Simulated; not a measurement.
A rate constant, worked out

An elementary step of CH$_{5}$BO, closed shell (CH₅BO ([CH3][BH][OH]) → CH₃BO ([CH3][B][O]) + H₂; B–H, O–H broken or loosened, H–H formed or tightened). The start structure is the reactant molecule, and the electronic barrier above it is 2.569 eV by CCSD(T) at an estimated basis limit (MP2 extrapolated from triple and quadruple zeta, plus CCSD(T) − MP2 in triple zeta). Computed with an electronic-structure code (basis: def2-TZVPP and def2-QZVPP); correlated methods freeze the cores. Extrapolation: Hartree–Fock as exp(−7.88 √X), correlation as X^−2.97. Harmonic wavenumbers at PBE0-D4/def2-TZVP, in cm⁻¹:

Start: 109, 386, 546, 770, 795, 929, 992, 1069, 1194, 1308, 1398, 1451, 1468, 2544, 3037, 3096, 3137, 3888.

Saddle: 1676i, 141, 387, 408, 787, 850, 970, 1008, 1047, 1315, 1440, 1443, 1678, 2003, 2268, 3048, 3125, 3139.

(1) Work out the transition-state-theory rate constant at 400 K from these numbers alone (harmonic vibrations; rotation, path degeneracy and anharmonicity left out), and the Wigner tunnelling factor. Use 1 cm⁻¹ = 1.2398 × 10⁻⁴ eV and k_B = 8.617 × 10⁻⁵ eV/K.

No T1 diagnostic of these runs exceeds 0.017.

Answers

(1) Zero-point energies, half the sums: start 28117/2 cm⁻¹ = 1.7430 eV; saddle, real modes only, 25057/2 cm⁻¹ = 1.5533 eV.
Barrier with zero-point energy: 2.569 + 1.5533 − 1.7430 = 2.3793 eV.
k_BT = 0.03447 eV, so the barrier is 69.03 k_BT.
Vibrational partition functions from the zero-point level, ln q = −Σ ln(1 − exp(−hν/k_BT)): start 1.814, saddle 1.683.
k = (k_BT/h) exp(ln q‡ − ln q) exp(−E0/k_BT), with log₁₀(k_BT/h in s⁻¹) = 12.92: log₁₀ k = 12.92 + (-0.131 − 69.03)/2.3026 = -17.12, so k ≈ 8 × 10^(-18) s⁻¹.
Wigner factor: 1 + (hν‡/k_BT)²/24 = 1 + (6.03)²/24 = 2.51, too large for this simple formula to be trusted. A change of 1 kcal/mol (0.043 eV) in the barrier would change k by a factor of 3.5 at this temperature.

Labels in which every atom is bracketed show which atoms are joined, not bond orders.

For scale, one of the runs: CCSD(T)/def2-TZVPP, 163 basis functions, launched by `dft run in.yaml --threads 2 --pin off --events-out ev --progress --plain --max-ram 4352MiB`. Time: 20 s of wall clock on 2 CPU threads of an Arm Neoverse V2; the host was shared. Peak host memory: 1.3 GiB.
